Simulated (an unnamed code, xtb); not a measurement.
Breaking the C1–H2 bond in CH2 (SMILES [CH2]) (multiplicity 3 held, fragments rigid). Energies count from the point at 1.078 Å.
Geometry at that point (charge 0, multiplicity 3):
```json
[
 {"atom": "C", "x (Å)": "-0.0004", "y (Å)": "0.1031", "z (Å)": "0.0000"},
 {"atom": "H", "x (Å)": "-0.9952", "y (Å)": "-0.3128", "z (Å)": "0.0000"},
 {"atom": "H", "x (Å)": "0.9974", "y (Å)": "-0.3058", "z (Å)": "0.0000"}
]
```

| level | energy at R = 3.450 Å (kcal/mol) | cost |
|---|---|---|
| GFN2-xTB | 102.60 | - |
| U-HF/cc-pVTZ | 93.12 | - |
| RO-PBE/cc-pVTZ | 110.38 | - |
| U-PBE/cc-pVTZ | 110.47 | ×1 |
| RO-r2SCAN/cc-pVTZ | 115.38 | - |
| U-r2SCAN/cc-pVTZ | 113.71 | ×2 |
| RO-B3LYP/cc-pVTZ | 107.14 | - |
| U-B3LYP/cc-pVTZ | 107.35 | ×0.9 |
| RO-wB97X-V/cc-pVTZ | 105.10 | - |
| U-wB97X-V/cc-pVTZ | 105.40 | ×2 |
| U-MP2/cc-pVTZ | 117.90 | - |
| U-SCS-MP2/cc-pVTZ | 122.46 | - |
| U-CCSD/cc-pVTZ | 120.05 | - |
| U-CCSD(T)/cc-pVTZ | 120.74 | ×1 |
| CASSCF(4,4)/cc-pVTZ | 94.46 | - |
| SC-NEVPT2 on CASSCF(4,4)/cc-pVTZ | 104.62 | - |
| FIC-NEVPT4(SD) on CASSCF(4,4)/cc-pVTZ | 105.45 | - |
| FIC-MRCISD on CASSCF(4,4)/cc-pVTZ | 104.49 | - |
| FIC-MRCISD+Q on CASSCF(4,4)/cc-pVTZ | 105.08 | - |

The rows run from 93.12 (U-HF/cc-pVTZ) to 122.46 kcal/mol (U-SCS-MP2/cc-pVTZ). In cc-pVTZ the value moves U-HF 93.12, U-MP2 117.90, U-CCSD 120.05, U-CCSD(T) 120.74, a shift of 27.62 from U-HF to U-CCSD(T). The 4 U-functionals in cc-pVTZ without D3 or D4 span 8.31, from U-wB97X-V to U-r2SCAN.

Restricted levels (R-, RO-) in cc, def2 and unpolarised 6-31G sets keep to the state of the molecule at rest. Unrestricted levels (U-) break spin symmetry where that is lower. Active spaces are followed from a long bond inwards. Levels need not reach the same state.

Correlated levels freeze the cores.

Doubts at one or more of the structures used: a spin-contaminated determinant (U-HF/cc-pVTZ, U-r2SCAN/cc-pVTZ, U-MP2/cc-pVTZ, U-SCS-MP2/cc-pVTZ, U-CCSD/cc-pVTZ, U-CCSD(T)/cc-pVTZ).

Run with the unnamed code with Gaussian orbitals; xtb for the GFN methods. Values without a source in brackets are computed. The GFN methods have no spin term and hold the electronic entropy of 300 K.

Costs are rough ratios of core time to U-PBE/cc-pVTZ (about 1.4 s over the structures, on one shared machine); a dash marks a level with no comparable run of its own.
